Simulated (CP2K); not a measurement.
# B3LYP/6-31G(d) (spherical functions) run of SiH3F (SMILES F[SiH3])

What is the energy change on altering one bond length of SiH3F at B3LYP/6-31G* (spherical functions)? 

The results are computed with CP2K 2026.2.

7 further runs of the same task are left out: 5 that didn't finish, 2 set aside as unsound or not needed.

### Step 1. Starting point

SiH3F has 5 atoms, charge 0, and is taken as a singlet. SMILES: `F[SiH3]`. The shape is that of a PBE0-D4/def2-TZVP optimisation.

Bond lengths: F1–Si2 1.600 Å, Si2–H3 1.482 Å, Si2–H4 1.482 Å, Si2–H5 1.482 Å. Angles: F1–Si2–H3 108.3°, F1–Si2–H4 108.3°, F1–Si2–H5 108.3°, H3–Si2–H4 110.6°, H3–Si2–H5 110.6°, H4–Si2–H5 110.6°.

### Step 2. The energy at B3LYP/6-31G(d) (spherical functions)

Input file run.inp:

```
&GLOBAL
   PROJECT_NAME run
   RUN_TYPE ENERGY
   PRINT_LEVEL MEDIUM
&END GLOBAL

&FORCE_EVAL
   METHOD QS
   &DFT
      BASIS_SET_FILE_NAME ./6_31gs.basis
      POTENTIAL_FILE_NAME POTENTIAL
      CHARGE 0
      MULTIPLICITY 1
      &QS
         METHOD GAPW
         EPS_DEFAULT 1.0E-10
      &END QS
      &MGRID
         CUTOFF 280
         REL_CUTOFF 50
         NGRIDS 4
      &END MGRID
      &POISSON
         PERIODIC NONE
         POISSON_SOLVER MULTIPOLE
      &END POISSON
      &SCF
         SCF_GUESS ATOMIC
         EPS_SCF 1.0E-06
         MAX_SCF 40
         &OT ON
            MINIMIZER CG
            PRECONDITIONER FULL_SINGLE_INVERSE
            LINESEARCH 3PNT
         &END OT
         &OUTER_SCF
            EPS_SCF 1.0E-06
            MAX_SCF 10
         &END OUTER_SCF
      &END SCF
      &XC
         &XC_FUNCTIONAL
            &HYB_GGA_XC_B3LYP
            &END HYB_GGA_XC_B3LYP
         &END XC_FUNCTIONAL
         &HF
            FRACTION 0.2
            &SCREENING
               EPS_SCHWARZ 1.0E-10
               SCREEN_ON_INITIAL_P F
            &END SCREENING
            &INTERACTION_POTENTIAL
               POTENTIAL_TYPE COULOMB
            &END INTERACTION_POTENTIAL
            &MEMORY
               MAX_MEMORY 1050
            &END MEMORY
         &END HF
      &END XC
      &PRINT
         &MOMENTS
            PERIODIC F
            REFERENCE COM
            MAX_MOMENT 1
         &END MOMENTS
         &MO_CUBES
            NLUMO 3
            NHOMO -1
            WRITE_CUBE F
         &END MO_CUBES
         &LOWDIN ON
         &END LOWDIN
         &HIRSHFELD OFF
         &END HIRSHFELD
      &END PRINT
   &END DFT
   &SUBSYS
      &CELL
         ABC [angstrom] 9.2 9.4 9.3
         PERIODIC NONE
      &END CELL
      &COORD
         F      3.522450     4.875050     5.800850
         Si     4.840350     4.692950     4.912150
         H      4.429250     4.519650     3.499150
         H      5.565650     3.494350     5.394450
         H      5.677550     5.905650     5.066250
      &END COORD
      &KIND F
         BASIS_SET 6-31Gs
         POTENTIAL ALL
         LEBEDEV_GRID 194
         RADIAL_GRID 100
      &END KIND
      &KIND Si
         BASIS_SET 6-31Gs
         POTENTIAL ALL
         LEBEDEV_GRID 194
         RADIAL_GRID 100
      &END KIND
      &KIND H
         BASIS_SET 6-31Gs
         POTENTIAL ALL
         LEBEDEV_GRID 194
         RADIAL_GRID 100
      &END KIND
   &END SUBSYS
&END FORCE_EVAL
```

The run is started by

```sh
$ OMP_NUM_THREADS=1 cp2k.psmp -i run.inp > run.out 2>&1
```

What it wrote:

```text
CP2K| version string:                                       CP2K version 2026.2
[...]
 GLOBAL| Method name                                                        CP2K
[...]
 GLOBAL| Run type                                                         ENERGY
[...]
 DFT| Spin restricted Kohn-Sham (RKS) calculation                            RKS
 DFT| Multiplicity                                                             1
[...]
 DFT| Charge                                                                   0
[...]
 FUNCTIONAL| HYB_GGA_XC_B3LYP:
[...]
 QS| Method:                                                                GAPW
[...]
 QS| Density cutoff [a.u.]:                                                140.0
[...]
 QS| Relative density cutoff [a.u.]:                                        25.0
[...]
                             - Atoms:                                          5
[...]
                             - Spherical basis functions:                     38
[...]
 Number of electrons:                                                         26
[...]
     1 OT CG       0.64E-01    1.9     1.61343668      -362.4248433109 -3.62E+02
[...]
    20 OT CG       0.64E-02    0.8     0.00000085      -391.1778508538 -5.40E-12
  *** SCF run converged in    20 steps ***
[...]
  Overlap energy of the core charge distribution:               0.00000013501092
  Self energy of the core charge distribution:               -234.45521880613390
  Core Hamiltonian energy:                                   -164.90420241487743
  Hartree energy:                                              55.48294503517036
  Exchange-correlation energy:                                 -8.44200137248301
  Hartree-Fock Exchange energy:                                -6.30877383361894
[...]
                     Mulliken Population Analysis
 #  Atom  Element  Kind  Atomic population                           Net charge
       1     F        1          9.408516                             -0.408516
       2     Si       2         13.318118                              0.681882
       3     H        3          1.090747                             -0.090747
       4     H        3          1.091343                             -0.091343
       5     H        3          1.091275                             -0.091275
 # Total charge                             26.000000                  0.000000
[...]
  Dipole moment [Debye]
    X=  0.1055252E+01 Y= -0.1455162E+00 Z= -0.7131135E+00  Total=      1.2818978
[...]
 HOMO - LUMO gap [eV] :    9.500611
 ENERGY| Total FORCE_EVAL ( QS ) energy [hartree]           -391.177850853786765
[...]
```

Run time: 3.2 min. Hardware: 1 thread of Arm Neoverse V2, shared host; peak memory 0.48 GiB.

### Step 3. The distorted shape

Input file run.inp:

```
&GLOBAL
  PROJECT_NAME run
  RUN_TYPE ENERGY
  PRINT_LEVEL MEDIUM
&END GLOBAL

&FORCE_EVAL
  METHOD QUICKSTEP
  &DFT
    BASIS_SET_FILE_NAME ./6_31gs.basis
    POTENTIAL_FILE_NAME POTENTIAL
    CHARGE 0
    MULTIPLICITY 1
    ! Quickstep
    &QS
      METHOD GAPW
      EPS_DEFAULT 1.0E-10
    &END QS
    ! plane-wave cutoff in Ry
    &MGRID
      CUTOFF 280
      REL_CUTOFF 50
      NGRIDS 4
    &END MGRID
    &POISSON
      PERIODIC NONE
      POISSON_SOLVER MULTIPOLE
    &END POISSON
    &SCF
      SCF_GUESS ATOMIC
      EPS_SCF 1.0E-07
      MAX_SCF 40
      &OT ON
        MINIMIZER CG
        PRECONDITIONER FULL_SINGLE_INVERSE
      &END OT
      &OUTER_SCF
        EPS_SCF 1.0E-07
        MAX_SCF 10
      &END OUTER_SCF
    &END SCF
    ! functional
    &XC
      &XC_FUNCTIONAL
        &HYB_GGA_XC_B3LYP
        &END HYB_GGA_XC_B3LYP
      &END XC_FUNCTIONAL
      ! exact exchange
      &HF
        FRACTION 0.2
        &SCREENING
          EPS_SCHWARZ 1.0E-10
          SCREEN_ON_INITIAL_P F
        &END SCREENING
        &INTERACTION_POTENTIAL
          POTENTIAL_TYPE COULOMB
        &END INTERACTION_POTENTIAL
        &MEMORY
          MAX_MEMORY 1050
        &END MEMORY
      &END HF
    &END XC
    ! extra output
    &PRINT
      &MOMENTS
        PERIODIC F
        REFERENCE COM
        MAX_MOMENT 1
      &END MOMENTS
      &MO_CUBES
        NLUMO 3
        NHOMO -1
        WRITE_CUBE F
      &END MO_CUBES
      &LOWDIN ON
      &END LOWDIN
      &HIRSHFELD OFF
      &END HIRSHFELD
      &MO_MOLDEN ON
        NDIGITS 8
        NLUMO 3
      &END MO_MOLDEN
    &END PRINT
  &END DFT
  &SUBSYS
    ! vacuum box
    &CELL
      ABC [angstrom] 9.2 9.4 11
      PERIODIC NONE
    &END CELL
    &COORD
      F     -0.781271     0.370764     2.553632
      Si     0.536629     0.188664     1.664932
      H     -0.367800    -0.192600    -1.443700
      H      1.261929    -1.009936     2.147232
      H      1.373829     1.401364     1.819032
    &END COORD
    &TOPOLOGY
      &CENTER_COORDINATES
      &END CENTER_COORDINATES
    &END TOPOLOGY
    &KIND F
      BASIS_SET 6-31Gs
      POTENTIAL ALL
      LEBEDEV_GRID 194
      RADIAL_GRID 100
    &END KIND
    &KIND Si
      BASIS_SET 6-31Gs
      POTENTIAL ALL
      LEBEDEV_GRID 194
      RADIAL_GRID 100
    &END KIND
    &KIND H
      BASIS_SET 6-31Gs
      POTENTIAL ALL
      LEBEDEV_GRID 194
      RADIAL_GRID 100
    &END KIND
  &END SUBSYS
&END FORCE_EVAL
```

The run is started by

```sh
$ OMP_NUM_THREADS=1 cp2k.psmp -i run.inp -o run.out
```

What it wrote, shortened:

```text
CP2K| version string:                                       CP2K version 2026.2
[...]
 GLOBAL| Method name                                                        CP2K
[...]
 GLOBAL| Run type                                                         ENERGY
[...]
 DFT| Spin restricted Kohn-Sham (RKS) calculation                            RKS
 DFT| Multiplicity                                                             1
[...]
 DFT| Charge                                                                   0
[...]
 FUNCTIONAL| HYB_GGA_XC_B3LYP:
[...]
 QS| Method:                                                                GAPW
[...]
 QS| Density cutoff [a.u.]:                                                140.0
[...]
 QS| Relative density cutoff [a.u.]:                                        25.0
[...]
                             - Atoms:                                          5
[...]
                             - Spherical basis functions:                     38
[...]
 Number of electrons:                                                         26
[...]
     1 OT CG       0.80E-01    2.0     1.62967904      -350.6788310767 -3.51E+02
[...]
    29 OT CG       0.11E-02    1.0     0.00000009      -391.0115691060  3.98E-13
  *** SCF run converged in    29 steps ***
[...]
  Overlap energy of the core charge distribution:               0.00000010054114
  Self energy of the core charge distribution:               -234.45521880613390
  Core Hamiltonian energy:                                   -165.16561557599150
  Hartree energy:                                              55.78169224156633
  Exchange-correlation energy:                                 -8.31463913674368
  Hartree-Fock Exchange energy:                                -6.26082014294960
[...]
                     Mulliken Population Analysis
 #  Atom  Element  Kind  Atomic population                           Net charge
       1     F        1          9.374038                             -0.374038
       2     Si       2         13.399267                              0.600733
       3     H        3          1.119151                             -0.119151
       4     H        3          1.053990                             -0.053990
[...]
  Dipole moment [Debye]
    X=  0.1681965E+01 Y=  0.1352292E+00 Z=  0.1541883E+01  Total=      2.2857597
[...]
 HOMO - LUMO gap [eV] :    2.536426
 ENERGY| Total FORCE_EVAL ( QS ) energy [hartree]           -391.011569105987917
[...]
```

Run time: 6.2 min. Hardware: 1 thread of Arm Neoverse V2, shared host; peak memory 0.56 GiB.

### Step 4. Results

Level: B3LYP/6-31G* (spherical functions).

| quantity | value |
| --- | --- |
| first shape: total energy | -391.17785 Eh |
| first shape: dipole moment | 1.28 D |
| first shape: HOMO energy | -9.37 eV |
| first shape: LUMO energy | 0.13 eV |
| first shape: HOMO–LUMO gap | 9.50 eV |
| distorted shape: total energy | -391.01157 Eh |
| distorted shape: dipole moment | 2.29 D |
| distorted shape: HOMO energy | -6.38 eV |
| distorted shape: LUMO energy | -3.85 eV |
| distorted shape: HOMO–LUMO gap | 2.54 eV |
| energy change with the Si2–H3 bond stretched from 1.482 to 3.260 Å | 4.525 eV |

**Reading.** One bond (distorted shape) is far stretched, which a spin-restricted single reference describes badly; a broken-symmetry solution may lie lower. With the Si2–H3 bond stretched from 1.482 to 3.260 Å the energy rises by 4.52 eV (104 kcal/mol). The first shape isn't relaxed at this level, so the change isn't measured from a minimum. A restricted reference can't describe the breaking bond well at this length.
